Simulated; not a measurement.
Breaking the C1–N2 bond in CN (multiplicity 2 held). Energies count from the point at 1.162 Å.


Restricted levels (R-, RO-) in cc, def2 and unpolarised 6-31G sets keep to the state of the molecule at rest. Unrestricted levels (U-) break spin symmetry where that is lower. Levels need not reach the same state.

Correlated levels freeze the cores.

Programs: an electronic-structure code (Gaussian orbitals). Values without a source in brackets are computed.

Energies in kcal/mol.

```json
[
 {"R (Å)": "0.930", "RO-HF/cc-pVDZ": "116.2", "U-HF/cc-pVDZ": "122.8", "RO-MP2/cc-pVDZ": "?", "U-MP2/cc-pVDZ": "133.2"},
 {"R (Å)": "1.046", "RO-HF/cc-pVDZ": "16.8", "U-HF/cc-pVDZ": "21.7", "RO-MP2/cc-pVDZ": "35.2", "U-MP2/cc-pVDZ": "21.3"},
 {"R (Å)": "1.162", "RO-HF/cc-pVDZ": "0.0", "U-HF/cc-pVDZ": "0.0", "RO-MP2/cc-pVDZ": "0.0", "U-MP2/cc-pVDZ": "0.0"},
 {"R (Å)": "1.278", "RO-HF/cc-pVDZ": "23.2", "U-HF/cc-pVDZ": "10.2", "RO-MP2/cc-pVDZ": "0.6", "U-MP2/cc-pVDZ": "24.9"},
 {"R (Å)": "1.395", "RO-HF/cc-pVDZ": "62.1", "U-HF/cc-pVDZ": "30.0", "RO-MP2/cc-pVDZ": "14.4", "U-MP2/cc-pVDZ": "56.6"},
 {"R (Å)": "1.569", "RO-HF/cc-pVDZ": "120.7", "U-HF/cc-pVDZ": "57.6", "RO-MP2/cc-pVDZ": "61.8", "U-MP2/cc-pVDZ": "86.9"},
 {"R (Å)": "1.743", "RO-HF/cc-pVDZ": "176.1", "U-HF/cc-pVDZ": "79.5", "RO-MP2/cc-pVDZ": "?", "U-MP2/cc-pVDZ": "117.8"},
 {"R (Å)": "2.034", "RO-HF/cc-pVDZ": "240.6", "U-HF/cc-pVDZ": "88.8", "RO-MP2/cc-pVDZ": "210.4", "U-MP2/cc-pVDZ": "147.6"},
 {"R (Å)": "2.324", "RO-HF/cc-pVDZ": "273.4", "U-HF/cc-pVDZ": "87.5", "RO-MP2/cc-pVDZ": "260.5", "U-MP2/cc-pVDZ": "149.0"},
 {"R (Å)": "2.673", "RO-HF/cc-pVDZ": "298.8", "U-HF/cc-pVDZ": "85.7", "RO-MP2/cc-pVDZ": "282.0", "U-MP2/cc-pVDZ": "148.4"},
 {"R (Å)": "3.138", "RO-HF/cc-pVDZ": "321.0", "U-HF/cc-pVDZ": "84.9", "RO-MP2/cc-pVDZ": "?", "U-MP2/cc-pVDZ": "148.3"},
 {"R (Å)": "3.719", "RO-HF/cc-pVDZ": "337.6", "U-HF/cc-pVDZ": "84.9", "RO-MP2/cc-pVDZ": "273.1", "U-MP2/cc-pVDZ": "148.5"},
 {"R (Å)": "4.649", "RO-HF/cc-pVDZ": "351.6", "U-HF/cc-pVDZ": "84.9", "RO-MP2/cc-pVDZ": "235.1", "U-MP2/cc-pVDZ": "148.6"}
]
```

### Question
What belongs in the gaps?

### Answer

- 3.138, RO-MP2/cc-pVDZ: 286.3
- 1.743, RO-MP2/cc-pVDZ: 99.4
- 0.930, RO-MP2/cc-pVDZ: 149.9

Doubts at one or more of the structures used: a restricted determinant that unrestricted orbitals would lower (RO-HF/cc-pVDZ, RO-MP2/cc-pVDZ); a spin-contaminated determinant (U-HF/cc-pVDZ, U-MP2/cc-pVDZ).

The program is a first-principles code.
